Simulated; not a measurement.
in.yaml

```yaml
crystal:
  periodic: [false, false, false]
  atoms:
    - {symbol: Ge, position_ang: [0.000003, -0.311368, 2.468469]}
    - {symbol: B, position_ang: [-0.000013, -0.288606, 0.510326]}
    - {symbol: P, position_ang: [0.000004, -0.407523, -1.397882]}
    - {symbol: H, position_ang: [0.000006, 1.007498, -1.580913]}
basis:
  gaussian: {orbitals: STO-3G}
magnetization: {spin_polarized: false, initial_magnetization: 3}
correlation: {method: sc_nevpt2, electrons: valence, active_space: {window: {electrons: 2, orbitals: 1}}}
```

```sh
$ dft run in.yaml --threads 1 --pin off --events-out ev --progress --plain --max-ram 2393MiB
```

Problem. One thing in this input was set wrong on purpose, beside settings that are merely unusual. What is the gravest fault, and what does the program do?

Solution. Impossible active window. How the run ends: stopped by an error.
```
346 factors; integrals over basis functions are off by at most 3.2e-5 eV
mean field evaluation 1: about -65672.0493 eV, gradient 1.3e1 eV
mean field evaluation 2: about -65672.0695 eV, gradient 1.3e1 eV
mean field evaluation 4: about -65673.1887 eV, gradient 1.9e0 eV
mean field evaluation 8: about -65673.2536 eV, gradient 2.3e-1 eV
mean field evaluation 16: about -65672.3821 eV, gradient 4.2e0 eV
mean field evaluation 32: about -65673.0941 eV, gradient 2.0e0 eV
mean field -65673.27030776 eV, -2413.4481688687 hartree, gradient 2.9e-6 eV, S^2 3.750000; 6 other end points of the search recorded, 0 dependent functions left out
reference -65673.27030776 eV, -2413.4481688687 hartree; 28, 25 occupied and 5, 8 virtual orbitals, 346 factors
Error: 2 electrons in 1 orbitals form no window around the highest filled level of the reference
```

Time and hardware: the run behind this (4 atoms in its input) lasted 0.6 s of wall time on one thread of Arm Neoverse V2. The host was shared with other jobs. The program was a development build.
